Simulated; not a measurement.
Born–Oppenheimer molecular dynamics of BClH$_{4}$O (7 atoms, charge 0, multiplicity 1). It starts at the highest image of a converged band. Of that band: Neighbouring images differ by up to 1.3 eV, so the band resolves the path poorly. A vibrational analysis at the climbing image gives one clearly imaginary mode, 1369i cm⁻¹: a first-order saddle point.

Computed with RKS PBE0-D4/def2-SVP.

* ensemble: NVE (velocity Verlet)
* time step: 0.5 fs
* steps asked: 200
* starting velocities drawn for: 300 K
* seed: 10598

First frame:

```xyz
7
Properties=species:S:1:pos:R:3
B -0.062 0.236 0.129
O -0.062 -0.125 1.629
H -0.973 -0.330 1.885
H 0.961 -0.051 -0.432
Cl -1.621 -0.138 -0.684
H -0.015 1.582 0.344
H -0.057 1.089 1.249
```

**Question.** How far do the bonds stretch over the last three quarters of this one trajectory? (Pairs bonded in most of those frames.)

**Answer.** 
| bond | mean (Å) | spread (Å) | shortest | longest |
| --- | --- | --- | --- | --- |
| B1–O2 | 1.350 | 0.062 | 1.26 | 1.45 |
| B1–H4 | 1.213 | 0.053 | 1.12 | 1.31 |
| B1–Cl5 | 1.775 | 0.038 | 1.71 | 1.83 |
| O2–H3 | 0.971 | 0.033 | 0.92 | 1.02 |
| H6–H7 | 0.765 | 0.019 | 0.74 | 0.79 |

Mean temperature of the second half: 2468 K. The conserved energy stayed within 0.38 meV per atom of its start (net change -0.056 meV per atom), so the integration is sound. The kinetic energy rose, since the run started high on the potential surface and went downhill. It ends in pieces (BClH2O + H2), so much of that is their flight and rotation, not heat. A run of 0.1 ps of so small a system gives no equilibrium averages. The orbitals stay closed-shell, which can raise the energy where a bond breaks towards radicals; this wasn't checked here.

Time of the run: 4.8 min on 1 thread of AMD EPYC 7R43 64-Core Processor (Zen 3) (shared host), peak memory 0.14 GiB.
